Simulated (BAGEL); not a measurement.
# CH5BS (BH2(SMe)) at HF/aug-cc-pVDZ (density fitting with qzvpp-jkfit)

Aim: the energy change on altering one bond length of CH5BS (BH2(SMe)) at HF/aug-cc-pVDZ (density fitting with qzvpp-jkfit), from 2 runs. 

The calculation is run with BAGEL 1.2.2.

2 further runs of the same task are left out: 1 that didn't finish, 1 set aside as unsound or not needed. Runs told in other sessions of the task aren't counted.

## 1. The structure to begin with

CH5BS: 8 atoms, total charge 0, spin state singlet. SMILES: `[H]B([H])SC`. Geometry: relaxed at GFN2-xTB.

Bond lengths: B1–S4 1.743 Å, S4–C5 1.831 Å, B1–H2 1.168 Å, B1–H3 1.166 Å, C5–H6 1.084 Å, C5–H7 1.084 Å, C5–H8 1.086 Å. Angles: B1–S4–C5 104.6°, H2–B1–S4 120.5°, H3–B1–S4 116.7°, S4–C5–H6 110.1°, S4–C5–H7 107.5°, S4–C5–H8 108.6°, H2–B1–H3 122.8°, H6–C5–H7 110.4°, H6–C5–H8 110.4°, H7–C5–H8 109.8°.

## 2. The energy at HF/aug-cc-pVDZ (density fitting with qzvpp-jkfit)

The input, job.json:

```json
{ "bagel" : [

{
  "title" : "molecule",
  "basis" : "aug-cc-pvdz.json",
  "df_basis" : "qzvpp-jkfit",
  "angstrom" : "true",
  "geometry" : [
    { "atom" : "B", "xyz" : [    0.504820,    1.076520,   -1.039970 ] },
    { "atom" : "H", "xyz" : [    1.392850,    1.121670,   -0.282150 ] },
    { "atom" : "H", "xyz" : [    0.461190,    1.736030,   -2.001130 ] },
    { "atom" : "S", "xyz" : [   -0.823740,   -0.020990,   -0.781410 ] },
    { "atom" : "C", "xyz" : [   -0.431520,   -0.855950,    0.800170 ] },
    { "atom" : "H", "xyz" : [    0.641880,   -0.891960,    0.946010 ] },
    { "atom" : "H", "xyz" : [   -0.840650,   -1.858890,    0.749880 ] },
    { "atom" : "H", "xyz" : [   -0.904820,   -0.306430,    1.608590 ] }
  ]
},
{ "title" : "hf" },
{ "title" : "print", "file" : "orbitals.molden", "orbitals" : "true" }

]}
```

The basis set aug-cc-pVDZ is read from a file made from the Basis Set Exchange's data (not shown).

Command:

```bash
BAGEL_NUM_THREADS=1 BAGEL job.json > job.out
```

Output:

```text
* using 1 threads per process

  ===============================================================
  ===============================================================

  *** Geometry ***

  { "atom" : "B", "xyz" : [      0.953972,      2.034328,     -1.965258 ] },
  { "atom" : "H", "xyz" : [      2.632105,      2.119649,     -0.533186 ] },
  { "atom" : "H", "xyz" : [      0.871523,      3.280621,     -3.781588 ] },
  { "atom" : "S", "xyz" : [     -1.556643,     -0.039665,     -1.476651 ] },
  { "atom" : "C", "xyz" : [     -0.815455,     -1.617511,      1.512102 ] },
  { "atom" : "H", "xyz" : [      1.212977,     -1.685560,      1.787700 ] },
  { "atom" : "H", "xyz" : [     -1.588598,     -3.512793,      1.417068 ] },
  { "atom" : "H", "xyz" : [     -1.709862,     -0.579069,      3.039795 ] },

  Number of auxiliary basis functions:      368

  Since a DF basis is specified, we compute 2- and 3-index integrals:
    o Being stored without compression. Storage requirement is 0.041 GB

  Number of basis functions:      118
  Number of electrons      :       32

    * METHOD: MOLECULE                             0.15

  *** RHF ***

  === Nuclear Repulsion ===
    94.6300015073

      * DIIS with orbital gradients will be used.

  === RHF iteration (aug-cc-pvdz.json) ===
      0       -462.81600593          0.01618299           0.05
      1       -462.98360157          0.00744215           0.05
      2       -463.00961055          0.00138954           0.05
      3       -463.01114357          0.00033171           0.05
      4       -463.01123643          0.00011234           0.05
      5       -463.01124841          0.00003795           0.05
      6       -463.01125055          0.00001529           0.05
      7       -463.01125091          0.00000461           0.05
      8       -463.01125094          0.00000121           0.05
      9       -463.01125094          0.00000034           0.05
     10       -463.01125094          0.00000009           0.05
     11       -463.01125094          0.00000003           0.05
     12       -463.01125094          0.00000001           0.05
     13       -463.01125094          0.00000000           0.05
    * SCF iteration converged.

    * Permanent dipole moment:
           (   -0.186397,     0.266570,    -0.579513) a.u.

    * METHOD: HF                                   0.86

    * METHOD: PRINT                                0.02

  ===============================================================
```

It took 1.2 s on 1 thread of Arm Neoverse V2, shared host; peak memory 0.12 GiB.

## 3. The distorted shape

The input, input.json:

```json
{ "bagel": [

{
  "title": "molecule",
  "basis": "aug-cc-pvdz.json",
  "df_basis": "qzvpp-jkfit",
  "angstrom": true,
  "geometry": [
    { "atom": "B", "xyz": [       0.387162,       1.326990,      -1.514410 ] },
    { "atom": "H", "xyz": [       1.275192,       1.372140,      -0.756590 ] },
    { "atom": "H", "xyz": [       0.343532,       1.986500,      -2.475570 ] },
    { "atom": "S", "xyz": [      -0.941398,       0.229480,      -1.255850 ] },
    { "atom": "C", "xyz": [      -0.431520,      -0.855950,       0.800170 ] },
    { "atom": "H", "xyz": [       0.641880,      -0.891960,       0.946010 ] },
    { "atom": "H", "xyz": [      -0.840650,      -1.858890,       0.749880 ] },
    { "atom": "H", "xyz": [      -0.904820,      -0.306430,       1.608590 ] }
  ]
},

{
  "title": "hf"
},

{
  "title": "print",
  "file": "orbitals.molden",
  "orbitals": true
}

]}
```

The basis set aug-cc-pVDZ is read from a file made from the Basis Set Exchange's data (not shown).

Command:

```bash
BAGEL_NUM_THREADS=1 BAGEL input.json > input.out
```

Output:

```text
* using 1 threads per process

  ===============================================================
  ===============================================================

  *** Geometry ***

  { "atom" : "B", "xyz" : [      0.731630,      2.507648,     -2.861820 ] },
  { "atom" : "H", "xyz" : [      2.409764,      2.592969,     -1.429748 ] },
  { "atom" : "H", "xyz" : [      0.649181,      3.753941,     -4.678149 ] },
  { "atom" : "S", "xyz" : [     -1.778984,      0.433654,     -2.373213 ] },
  { "atom" : "C", "xyz" : [     -0.815455,     -1.617511,      1.512102 ] },
  { "atom" : "H", "xyz" : [      1.212977,     -1.685560,      1.787700 ] },
  { "atom" : "H", "xyz" : [     -1.588598,     -3.512793,      1.417068 ] },
  { "atom" : "H", "xyz" : [     -1.709862,     -0.579069,      3.039795 ] },

  Number of auxiliary basis functions:      368

  Since a DF basis is specified, we compute 2- and 3-index integrals:
    o Being stored without compression. Storage requirement is 0.041 GB

  Number of basis functions:      118
  Number of electrons      :       32

    * METHOD: MOLECULE                             0.16

  *** RHF ***

  === Nuclear Repulsion ===
    85.0119210432

      * DIIS with orbital gradients will be used.

  === RHF iteration (aug-cc-pvdz.json) ===
      0       -462.77189388          0.01515609           0.05
      1       -462.92632114          0.00680017           0.06
      2       -462.95174834          0.00143474           0.05
      3       -462.95344519          0.00057509           0.06
      4       -462.95369276          0.00012308           0.06
      5       -462.95371043          0.00004689           0.05
      6       -462.95371341          0.00001821           0.06
      7       -462.95371398          0.00000526           0.06
      8       -462.95371403          0.00000144           0.06
      9       -462.95371403          0.00000041           0.06
     10       -462.95371403          0.00000012           0.04
     11       -462.95371403          0.00000004           0.04
     12       -462.95371403          0.00000002           0.04
     13       -462.95371403          0.00000001           0.04
    * SCF iteration converged.

    * Permanent dipole moment:
           (   -0.258459,     0.415363,    -0.859780) a.u.

    * METHOD: HF                                   0.88

    * METHOD: PRINT                                0.02

  ===============================================================
```

Wall time 1.2 s (1 thread of Arm Neoverse V2, shared host); peak memory 0.12 GiB.

## 4. What came out

At HF/aug-cc-pVDZ (density fitting with qzvpp-jkfit):

| quantity | value |
| --- | --- |
| first shape: total energy | -463.01125 Eh |
| first shape: dipole moment | 1.69 D |
| first shape: HOMO energy | -10.36 eV |
| first shape: LUMO energy | 0.98 eV |
| first shape: HOMO–LUMO gap | 11.34 eV |
| distorted shape: total energy | -462.95371 Eh |
| distorted shape: dipole moment | 2.51 D |
| distorted shape: HOMO energy | -10.37 eV |
| distorted shape: LUMO energy | 0.78 eV |
| distorted shape: HOMO–LUMO gap | 11.15 eV |
| energy change with the S4–C5 bond stretched from 1.831 to 2.380 Å | 1.566 eV |

What this shows: With the S4–C5 bond stretched from 1.831 to 2.380 Å the energy rises by 1.57 eV (151 kJ/mol). The first shape isn't relaxed at this level, so the change isn't measured from a minimum.
